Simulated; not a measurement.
Tetragonal perovskite KNbO₃ (high-temperature phase) was calculated with PBE0 (plane waves, PAW).

From the output:

```
WARN output.stress: scf.exx.energy_threshold = 1e-6 eV is looser than the 5e-8 eV advised for a stress under a hybrid functional (1e-8 eV for each atom of the …
Crystal: 5 atoms, lattice volume = 64.815 Å³
Basis set: ecut = 460 eV, 1423 PW (Γ), exchange–correlation on 60×60×60 points (8 copies of the dense FFT grid, shifted against one another)
Bands: 25, of which v1, the nominal top of the filled ones, is band 20 counted from 1 (19 counted from 0)
Symmetry: 8 space group operations
Space group: P4mm (ITA 99), of the structure as read, at distance tolerance 4.0e-5 Å
k-points: 40 of 216 (time reversal used)
Initial density: superposition of atomic densities (chi_scale 0.1, normalization cell, long waves kept (reshape's long-wave potential 0.00 eV rms))
Functional: x = pbe(κ = 0.804, μ = 0.2195149727645171), c = pbe(β = 0.06672455060314922), warm-up for x = 0.75 pbe(κ = 0.804, μ = 0.2195149727645171) + 0.25 exact, c = pbe(β = 0.06672455060314922)
SCF iter   1: F=—  HF=-7798.832102 eV  |F-HF|=—  |Δ(HF+E_count)|=         —  Δρ=7.59e-2  dr2=5.00e0
SCF iter   2: F=—  HF=-7797.611203 eV  |F-HF|=—  |Δ(HF+E_count)|=    1.22e0  Δρ=3.03e-2  dr2=5.79e-1
  ...
Crystal: 5 atoms, lattice volume = 64.815 Å³
Initial density: handed on by an earlier stage of this run
Functional: x = 0.75 pbe(κ = 0.804, μ = 0.2195149727645171) + 0.25 exact, c = pbe(β = 0.06672455060314922)
Crystal: 5 atoms, lattice volume = 64.815 Å³
SCF 3 converged in 6 iterations: F = -7800.107040 eV  dr2 = 2.02e-10
Crystal: 5 atoms, lattice volume = 64.815 Å³
SCF iter   1: F=—  HF=-7800.107040 eV  |F-HF|=—  |Δ(HF+E_count)|=         —  Δρ=2.61e-6  dr2=1.63e-9
SCF iter   2: F=-7800.107040 eV  HF=-7800.107040 eV  |F-HF|=1.91e-11  |Δ(HF+E_count)|=  4.48e-10  Δρ=3.39e-7  dr2=1.29e-10
SCF 4 converged in 2 iterations: F = -7800.107040 eV  dr2 = 1.29e-10
Free energy (F): -7800.107040 eV
Internal energy: -7800.107040 eV  (E = F + TS)
E sigma→0 (E₀):  -7800.107040 eV
Fermi energy:    8.769469 eV
--- Forces (eV/Å), atoms counted from 1 ---
  atom   1  K      0.00000000    -0.00000000    -0.00050703
  atom   2  Nb    -0.00000000    -0.00000000     0.00068693
  atom   3  O     -0.00000000     0.00000000    -0.00004920
  atom   4  O      0.00000000     0.00000000    -0.00004920
  atom   5  O     -0.00000000    -0.00000000    -0.00004914
--- Stress (GPa, compression-positive) ---
       -0.004623       0.000000       0.000000
        0.000000      -0.004623       0.000000
        0.000000       0.000000       0.021486
  P = ⅓ Tr σ = 0.0041 GPa (0.041 kbar)
```

**Question.** Write an input file that could have produced this run (the log leaves some choices open).

**Answer.** One answer among several that fit: 
Input:
```yaml
crystal:
  lattice:
    - [3.9543045736, 0.0, 0.0]
    - [0.0, 3.9543045736, 0.0]
    - [0.0, 0.0, 4.1450769098]
  atoms:
    - { symbol: K, position: [0.5, 0.5, 0.5047791637] }
    - { symbol: Nb, position: [0.0, 0.0, 0.0229292248] }
    - { symbol: O, position: [0.5, 0.0, 0.9730870526] }
    - { symbol: O, position: [0.0, 0.5, 0.9730870526] }
    - { symbol: O, position: [0.0, 0.0, 0.4609175064] }
basis:
  ecutwfc: 460
  ecutrho_ratio: 4
  xc_grid: 2
kpoints:
  mp_grid: { grid: [6, 6, 6] }
hamiltonian:
  xc: pbe0
  dispersion: none
  pseudopotentials: { paw: { folder: ./paw }, kind: paw }
scf:
  occupations: { method: fermi_dirac, width: 0.01 }
  convergence: { dr2_threshold: 0.0000000005 }
output:
  forces: true
  stress: true
  eigenvalues: true
```

The PAW data were made under PBE.

Note: held by symmetry at 0 K, a high-temperature phase can be a saddle point.

The result took very roughly 2.0 core-minutes.
